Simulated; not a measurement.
# C4H3+: structure from calculated spectroscopic constants

These gas-phase data were calculated for one isomer of C4H3+ at PBE0-D3(BJ)/def2-SVP (harmonic, unscaled wavenumbers; equilibrium rotational constants with average atomic masses):

```
rotational constants            : 31.82, 10.72, 8.487 GHz
all wavenumbers above 1500 cm⁻¹ : 3304, 3219, 3122, 1719
```

Candidates:

(1) `[CH+]=C=C=C`, a singlet
(2) `[cH+]1c2c1C2`, a singlet

Assign the data to one candidate and say why.

Candidate (2). No mode falls between 1950 and 2350 cm⁻¹, where the C=C=X stretch of (1) would stand.

The same quantities for all candidates:

|  | rotational constants (GHz) | wavenumbers above 1500 cm⁻¹ | E above the lowest, PBE0-D3(BJ)/def2-SVP (kcal/mol) |
| --- | --- | --- | --- |
| (1) | 279, 4.184, 4.122 | 3393, 3182, 3090, 2196, 1890 | 0.0 |
| (2) | 31.82, 10.72, 8.487 | 3304, 3219, 3122, 1719 | 11.0 |

Harmonic stretches to hydrogen usually lie a few per cent above observed fundamentals. Programs: an electronic-structure code.

Timing: 4 timed runs behind this (inputs of 7 atoms) took 8.4 to 58 s of wall time each, on one thread of Arm Neoverse V1. The hosts were shared, so the times are rough. The program was a development build.
